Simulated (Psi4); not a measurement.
# BNH3Cl (SMILES NBCl): MP2/def2-SVP (density fitting, density fitting for correlation, sweep point 2), part 2 of 2

Psi4 1.11.

## 3. The triplet, same level

File job.py:

```python
import psi4

psi4.set_memory(1600000000)
psi4.set_num_threads(1)
psi4.core.set_output_file('run.log', False)

molecule = psi4.geometry("""
0 3
N     -0.74757565    -0.01473986    -1.24343979
B      0.69844278    -0.30027748     0.91406053
Cl     1.00136587     2.24745128     3.05379742
H     -0.96716183    -1.41597179    -2.50691068
H     -1.66031337     1.59587371    -1.67845474
H      1.75517762    -2.23346731     1.37401987
units bohr
symmetry c1
""")

psi4.set_options({
    'basis': 'def2-SVP',
    'reference': 'uhf',
    'puream': True,
    'scf_type': 'df',
    'num_frozen_docc': 7,
    'maxiter': 150,
})

e = psi4.energy('mp2', molecule=molecule)
print(f'total energy {e:.8f} hartree = {e * 27.211386:.5f} eV')
```

Run with:

```
python job.py
```

run.log:

```text
=> Loading Basis Set <=

    Name: DEF2-SVP
    Role: ORBITAL
    Keyword: BASIS

         ---------------------------------------------------------
                                   SCF
                              UHF Reference
                        1 Threads,   1525 MiB Core
         ---------------------------------------------------------

  ==> Geometry <==

    Molecular point group: c1
    Full point group: C1

    Geometry (in Bohr), charge = 0, multiplicity = 3:

       Center              X                  Y                   Z               Mass
    ------------   -----------------  -----------------  -----------------  -----------------
         N           -1.245292509021    -1.173524839805    -2.776748080038    14.003074004430
         B            0.200725920979    -1.459062459805    -0.619247760038    11.009305360000
         CL           0.503649010979     1.088666300195     1.520489129962    34.968852682000
         H           -1.464878689021    -2.574756769805    -4.040218970038     1.007825032230
         H           -2.158030229021     0.437088730195    -3.211763030038     1.007825032230
         H            1.257460760979    -3.392252289805    -0.159288420038     1.007825032230

  Running in c1 symmetry.

  Rotational constants: A =      1.72123  B =      0.18407  C =      0.16629 [cm^-1]
  Rotational constants: A =  51601.11511  B =   5518.26153  C =   4985.14630 [MHz]
  Nuclear repulsion =   85.398153575896458

  Charge       = 0
  Multiplicity = 3
  Electrons    = 32
  Nalpha       = 17
  Nbeta        = 15

  ==> Algorithm <==

  SCF Algorithm Type is DF.
  DIIS enabled.
  MOM disabled.
  Fractional occupation disabled.
  Guess Type is SAD.
  Energy threshold   = 1.00e-08
  Density threshold  = 1.00e-08
  Integral threshold = 1.00e-12

  ==> Primary Basis <==

  Basis Set: DEF2-SVP
    Blend: DEF2-SVP
    Number of shells: 29
    Number of basis functions: 61
    Number of Cartesian functions: 64
    Spherical Harmonics?: true
    Max angular momentum: 2

   => Loading Basis Set <=

    Name: (DEF2-SVP AUX)
    Role: JKFIT
    Keyword: DF_BASIS_SCF

  ==> Integral Setup <==

  DFHelper Memory: AOs need 0.011 GiB; user supplied 1.118 GiB.
  SCF_SUBTYPE=INCORE selected. In-core MEM_DF algorithm will be used.
  Using in-core AOs.

  ==> MemDFJK: Density-Fitted J/K Matrices <==

    J tasked:                   Yes
    K tasked:                   Yes
    wK tasked:                   No
    Memory [MiB]:              1144
    Algorithm:                 Core
    Schwarz Cutoff:           1E-12
    Mask sparsity (%):       0.5912
    Fitting Condition:        1E-10

   => Auxiliary Basis Set <=

  Basis Set: (DEF2-SVP AUX)
    Blend: DEF2-UNIVERSAL-JKFIT
    Number of shells: 106
    Number of basis functions: 334
    Number of Cartesian functions: 397
    Spherical Harmonics?: true
    Max angular momentum: 4

  Minimum eigenvalue in the overlap matrix is 1.2519385291E-02.
  Reciprocal condition number of the overlap matrix is 2.5521836020E-03.
    Using symmetric orthogonalization.

  ==> Pre-Iterations <==

  SCF Guess: Superposition of Atomic Densities via on-the-fly atomic UHF (no occupation information).

   -------------------------
    Irrep   Nso     Nmo
   -------------------------
     A         61      61
   -------------------------
    Total      61      61
   -------------------------

  ==> Iterations <==

                           Total Energy        Delta E     RMS |[F,P]|

   @DF-UHF iter SAD:  -539.66022277508080   -5.39660e+02   0.00000e+00
   @DF-UHF iter   1:  -539.86747171387765   -2.07249e-01   7.65248e-03 DIIS/ADIIS
   @DF-UHF iter   2:  -539.94845884242545   -8.09871e-02   4.26730e-03 DIIS/ADIIS
   @DF-UHF iter   3:  -539.98099187757032   -3.25330e-02   6.92621e-04 DIIS/ADIIS
   @DF-UHF iter   4:  -539.98349975338635   -2.50788e-03   2.57846e-04 DIIS/ADIIS
   @DF-UHF iter   5:  -539.98433362023013   -8.33867e-04   2.03062e-04 DIIS/ADIIS
   @DF-UHF iter   6:  -539.98516005025465   -8.26430e-04   1.74425e-04 DIIS/ADIIS
   @DF-UHF iter   7:  -539.98597795836065   -8.17908e-04   1.33695e-04 DIIS/ADIIS
   @DF-UHF iter   8:  -539.98666920931601   -6.91251e-04   8.92007e-05 DIIS
   @DF-UHF iter   9:  -539.98696236344381   -2.93154e-04   5.64125e-05 DIIS
   @DF-UHF iter  10:  -539.98708428427892   -1.21921e-04   3.35506e-05 DIIS
   @DF-UHF iter  11:  -539.98713060534249   -4.63211e-05   1.65721e-05 DIIS
   @DF-UHF iter  12:  -539.98713256794633   -1.96260e-06   1.65360e-05 DIIS
   @DF-UHF iter  13:  -539.98713687080874   -4.30286e-06   4.19184e-06 DIIS
   @DF-UHF iter  14:  -539.98713699964651   -1.28838e-07   1.30857e-06 DIIS
   @DF-UHF iter  15:  -539.98713701712234   -1.74758e-08   4.58796e-07 DIIS
   @DF-UHF iter  16:  -539.98713701846088   -1.33855e-09   2.13315e-07 DIIS
   @DF-UHF iter  17:  -539.98713701883150   -3.70619e-10   8.02389e-08 DIIS
   @DF-UHF iter  18:  -539.98713701888448   -5.29781e-11   2.78402e-08 DIIS
   @DF-UHF iter  19:  -539.98713701889187   -7.38964e-12   1.22040e-08 DIIS
   @DF-UHF iter  20:  -539.98713701889380   -1.93268e-12   8.51905e-09 DIIS
  Energy and wave function converged.

  ==> Post-Iterations <==

   @Spin Contamination Metric:   1.410284617E-02
   @S^2 Expected:                2.000000000E+00
   @S^2 Observed:                2.014102846E+00
   @S   Expected:                1.000000000E+00
   @S   Observed:                1.000000000E+00

    Orbital Energies [Eh]
    ---------------------

    Alpha Occupied:

       1A   -104.927806     2A    -15.503350     3A    -10.689094
       4A     -8.180547     5A     -8.157446     6A     -8.157150
       7A     -7.564113     8A     -1.236483     9A     -1.110972
      10A     -0.727245    11A     -0.671896    12A     -0.639339
      13A     -0.593452    14A     -0.583287    15A     -0.496097
      16A     -0.445697    17A     -0.139595

    Alpha Virtual:

      18A      0.196716    19A      0.235646    20A      0.258423
      21A      0.318666    22A      0.343411    23A      0.363078
      24A      0.461290    25A      0.471426    26A      0.702294
      27A      0.736261    28A      0.812028    29A      0.830341
      30A      0.846246    31A      0.874602    32A      0.875803
      33A      0.917013    34A      0.974379    35A      1.050731
      36A      1.054465    37A      1.084351    38A      1.094144
      39A      1.176930    40A      1.217538    41A      1.269821
      42A      1.314860    43A      1.448443    44A      1.486449
      45A      1.581939    46A      1.726656    47A      1.776962
      48A      1.951462    49A      2.034840    50A      2.104380
      51A      2.115443    52A      2.204857    53A      2.375886
      54A      2.574709    55A      2.659606    56A      2.952119
      57A      2.986392    58A      3.006787    59A      3.346074
      60A      3.581853    61A      3.815648

    Beta Occupied:

       1A   -104.916611     2A    -15.494299     3A    -10.677767
       4A     -8.152686     5A     -8.148878     6A     -8.134225
       7A     -7.550612     8A     -1.132963     9A     -1.079762
      10A     -0.680865    11A     -0.642641    12A     -0.578777
      13A     -0.547488    14A     -0.463376    15A     -0.370542

    Beta Virtual:

      16A     -0.103876    17A      0.208367    18A      0.226055
      19A      0.262130    20A      0.277551    21A      0.338957
      22A      0.372508    23A      0.394322    24A      0.483822
      25A      0.565030    26A      0.737245    27A      0.758431
      28A      0.822701    29A      0.860249    30A      0.883971
      31A      0.940407    32A      0.967659    33A      0.969737
      34A      1.013697    35A      1.068688    36A      1.082276
      37A      1.116801    38A      1.127682    39A      1.202802
      40A      1.280093    41A      1.321456    42A      1.322847
      43A      1.481198    44A      1.513855    45A      1.605572
      46A      1.758227    47A      1.792972    48A      1.959989
      49A      2.046992    50A      2.111472    51A      2.134738
      52A      2.208084    53A      2.385998    54A      2.586716
      55A      2.665838    56A      2.963564    57A      3.011446
      58A      3.023489    59A      3.356720    60A      3.589794
      61A      3.821452

    Final Occupation by Irrep:
              A
    DOCC [    15 ]
    SOCC [     2 ]
    NA   [    17 ]
    NB   [    15 ]

  @DF-UHF Final Energy:  -539.98713701889380

   => Energetics <=

    Nuclear Repulsion Energy =             85.3981535758964583
    One-Electron Energy =                -912.3755180333425869
    Two-Electron Energy =                 286.9902274385523810
    Total Energy =                       -539.9871370188936908

  UHF NO Occupations:
  HONO-2 :   15  A 1.9969700
  HONO-1 :   16  A 1.0000000
  HONO-0 :   17  A 1.0000000
  LUNO+0 :   18  A 0.0030300
  LUNO+1 :   19  A 0.0017335
  LUNO+2 :   20  A 0.0013680
  LUNO+3 :   21  A 0.0004474

Computation Completed

Properties will be evaluated at   0.000000,   0.000000,   0.000000 [a0]

Properties computed using the SCF density matrix

 Multipole Moments:

 ------------------------------------------------------------------------------------
     Multipole            Electronic (a.u.)      Nuclear  (a.u.)        Total (a.u.)
 ------------------------------------------------------------------------------------

 L = 1.  Multiply by 2.5417464519 to convert [e a0] to [Debye]
 Dipole X            :          1.3248483           -1.5168329           -0.1919846
 Dipole Y            :          3.5766174           -2.5325794            1.0440380
 Dipole Z            :          4.4607909           -4.0964306            0.3643603
 Magnitude           :                                                    1.1223332

 ------------------------------------------------------------------------------------

	total time  =          1 seconds =       0.02 minutes

  //>>>>>>>>>>>>>>>>>>>>>>>>>>>>>>>>>>>//
  //               DFMP2               //
  //<<<<<<<<<<<<<<<<<<<<<<<<<<<<<<<<<<<//

   => Loading Basis Set <=

    Name: (DEF2-SVP AUX)
    Role: RIFIT
    Keyword: DF_BASIS_MP2

	 --------------------------------------------------------
	                          DF-MP2
	      2nd-Order Density-Fitted Moller-Plesset Theory
	              UMP2 Wavefunction,   1 Threads

	 --------------------------------------------------------

	 --------------------------------------------------------
	                 NBF =    61, NAUX =   200
	 --------------------------------------------------------
	   CLASS    FOCC     OCC    AOCC    AVIR     VIR    FVIR
	   ALPHA       7      17      10      44      44       0
	    BETA       7      15       8      46      46       0
	 --------------------------------------------------------

	-----------------------------------------------------------
	 ==================> DF-MP2 Energies <====================
	-----------------------------------------------------------
	 Reference Energy          =    -539.9871370188938045 [Eh]
	 Singles Energy            =      -0.0000000000000000 [Eh]
	 Same-Spin Energy          =      -0.0948998390517276 [Eh]
	 Opposite-Spin Energy      =      -0.2828724641863739 [Eh]
	 Correlation Energy        =      -0.3777723032381015 [Eh]
	 Total Energy              =    -540.3649093221318935 [Eh]
	-----------------------------------------------------------
	 ================> DF-SCS-MP2 Energies <==================
	-----------------------------------------------------------
	 SCS Same-Spin Scale       =       0.3333333333333333 [-]
	 SCS Opposite-Spin Scale   =       1.2000000000000000 [-]
	 SCS Same-Spin Energy      =      -0.0316332796839092 [Eh]
	 SCS Opposite-Spin Energy  =      -0.3394469570236486 [Eh]
	 SCS Correlation Energy    =      -0.3710802367075579 [Eh]
	 SCS Total Energy          =    -540.3582172556014029 [Eh]
	-----------------------------------------------------------

	total time  =          0 seconds =       0.00 minutes
```

The script printed:

```text
total energy -540.36490932 hartree = -14704.07813 eV
```

It took 1.8 s on 1 thread of Intel Xeon Platinum 8559C (Emerald Rapids), shared host; peak memory 0.19 GiB.

## 4. What came out

What follows sums up all 2 parts.

At MP2/def2-SVP (density fitting, density fitting for correlation, sweep point 2), 7 core orbitals frozen:

| quantity | value |
| --- | --- |
| singlet: total energy | -540.65722 Eh |
| singlet: HOMO energy (Hartree–Fock orbitals) | -11.58 eV |
| singlet: LUMO energy (Hartree–Fock orbitals) | 4.31 eV |
| singlet: HOMO–LUMO gap (Hartree–Fock orbitals) | 15.89 eV |
| singlet: correlation energy (7 core orbitals frozen) | -390.2 mEh |
| triplet: total energy | -540.36491 Eh |
| triplet: HOMO energy (Hartree–Fock orbitals) (highest over α and β) | -3.80 eV |
| triplet: LUMO energy (Hartree–Fock orbitals) (lowest over α and β) | -2.83 eV |
| triplet: correlation energy (7 core orbitals frozen) | -377.8 mEh |
| triplet: ⟨S²⟩ of the reference determinant | 2.014 |
| vertical energy of the triplet above the singlet | 7.954 eV |

In words: At this shape the triplet lies 7.95 eV (183 kcal/mol) above the singlet.
